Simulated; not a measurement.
**Smallest direct gap on the k points sampled of 1T (CdI2-type) SnSe2 at several levels of theory**

No measured value is used here.

| level (code) | value (eV) |
|---|---|
| LDA+SOC | 0.83 |
| BLYP | 1.03 |
| r²SCAN+SOC | 1.47 |
| HSE06+SOC | 1.80 |
| G0W0@PBEsol | 1.66 |

At these levels the smallest gap is indirect and lower: LDA+SOC 0.33, BLYP 0.51, r²SCAN+SOC 0.77, HSE06+SOC 1.10, G0W0@PBEsol 1.06 eV. Computed values are for a static lattice. Levels without +SOC have no spin–orbit coupling; where heavier elements are present it shifts gaps, mostly down, and can invert bands.  G0W0@PBEsol: filled d or f shells below the valence bands can shift G0W0 gaps through exchange with them, which wasn't tested here. Values are at the measured cell (atoms relaxed with PBEsol). Cutoffs and k meshes differ between the levels. The program's density-functional and Hartree–Fock values are scalar-relativistic unless marked +SOC, with PAW data made under PBE.

The program is a code for electronic structure.
